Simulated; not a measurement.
The volume per atom in a series of structures.

Cells A and B both start from one entry of a database of computed structures, so at least one of them is a hypothetical cell made by swapping elements. Neither is matched here to a measured structure.

Cell A: Sr4Al6SO16 (I-43m), 27 atoms in the cell, k-point mesh 5×5×5 on the run's own vectors.
```xyz
27
Lattice="-4.7076 4.7076 4.7076 4.7076 -4.7076 4.7076 4.7076 4.7076 -4.7076" Properties=species:S:1:pos:R:3 pbc="T T T"
Sr    -2.8592     2.8592     2.8592
Sr     1.8484     1.8484     1.8484
Sr     7.5668    -1.8484     1.8484
Sr     2.8592    -2.8592     2.8592
Al     2.3538     0.0000     4.7076
Al     4.7076     0.0000     2.3538
Al     2.3538     4.7076     0.0000
Al     0.0000     4.7076     2.3538
Al     4.7076     2.3538     0.0000
Al     0.0000     2.3538     4.7076
S      0.0000     0.0000     0.0000
O      3.2727     6.1425     0.4528
O     -0.4528     3.2727     3.2727
O      1.4349     1.4349     4.2548
O      5.1604    -1.4349     1.4349
O      1.4349    -1.4349     5.1604
O      5.1604     1.4349    -1.4349
O      3.2727     3.2727    -0.4528
O      4.2548     1.4349     1.4349
O      3.2727    -0.4528     3.2727
O      1.4349     5.1604    -1.4349
O      3.2727     0.4528     6.1425
O      1.4349     4.2548     1.4349
O      3.8421     3.8421     3.8421
O      5.5731    -3.8421     3.8421
O      5.5731     3.8421    -3.8421
O     -0.8655     0.8655     0.8655
```

Cell B: Ba4Al6SO16 (I-43m), 27 atoms in the cell, k-point mesh 5×5×5 on the run's own vectors.
```
Al6Ba4O16S
1.0
   -4.81814     4.81814     4.81814
    4.81814    -4.81814     4.81814
    4.81814     4.81814    -4.81814
Ba Al S O
4 6 1 16
Direct
  0.59332   0.00000   0.00000
  0.40668   0.40668   0.40668
  0.00000   0.00000   0.59332
  0.00000   0.59332   0.00000
  0.50000   0.75000   0.25000
  0.25000   0.75000   0.50000
  0.50000   0.25000   0.75000
  0.75000   0.25000   0.50000
  0.25000   0.50000   0.75000
  0.75000   0.50000   0.25000
  0.00000   0.00000   0.00000
  0.67742   0.36847   0.00000
  0.69105   0.32258   0.32258
  0.63153   0.63153   0.30895
  0.00000   0.67742   0.36847
  0.36847   0.67742   0.00000
  0.00000   0.36847   0.67742
  0.32258   0.32258   0.69105
  0.30895   0.63153   0.63153
  0.32258   0.69105   0.32258
  0.36847   0.00000   0.67742
  0.67742   0.00000   0.36847
  0.63153   0.30895   0.63153
  0.82007   0.82007   0.82007
  0.00000   0.00000   0.17993
  0.00000   0.17993   0.00000
  0.17993   0.00000   0.00000
```

Plane-wave PAW calculations with the program, its default PAW set. Each column's cells are at rest at that level. The structures are the rest points that the relaxations reached, not proven lowest. Larger cells are relaxed from a start prepared with the learned potential CHGNet, on a coarser mesh till forces fall under 0.03 eV/Å, which some starts already meet. The meshes named are those of the closing points.

Values (Å³):

| system | PBE | r2SCAN (own geometry) |
|---|---|---|
| A | 15.46 | 15.03 |
| B | 16.57 | 16.14 |

With PBE the value of B exceeds that of A by 1.11 Å³. With r2SCAN (own geometry) the value of B exceeds that of A by 1.11 Å³.
